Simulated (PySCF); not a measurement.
Gas-phase reaction: CHF₃ → CHF₂ + F

Energies from PySCF (xtb for GFN2), thermal terms from the rigid-rotor harmonic-oscillator model, ideal gas at 1 bar. † marks an energy on the PBE0/def2-TZVP geometry and frequencies; other levels use their own. Open shells (unrestricted): CHF₂ (multiplicity 2), F (multiplicity 2); the rest are closed-shell singlets. GFN2 has no spin-polarisation term. Spin-orbit splitting is ignored; it lowers the true energy and changes the entropy of F. CHF₂: computed as isolated molecules; such fragments, hydroxides, amides, oligomers or adducts are transient or little studied in the gas.

M06-2X/def2-TZVP† gives ΔH°(298 K) = 533 kJ.

Task: What do GFN2-xTB, ωB97M-V/def2-TZVP†, BLYP/def2-TZVP† give?

Result: GFN2-xTB: 528 kJ; ωB97M-V/def2-TZVP†: 534 kJ; BLYP/def2-TZVP†: 511 kJ. For scale, ΔH°(298 K) is 533 kJ at this level, 534 kJ at ωB97M-V/def2-TZVP†, and runs from 355 to 641 kJ over the 20 levels computed.
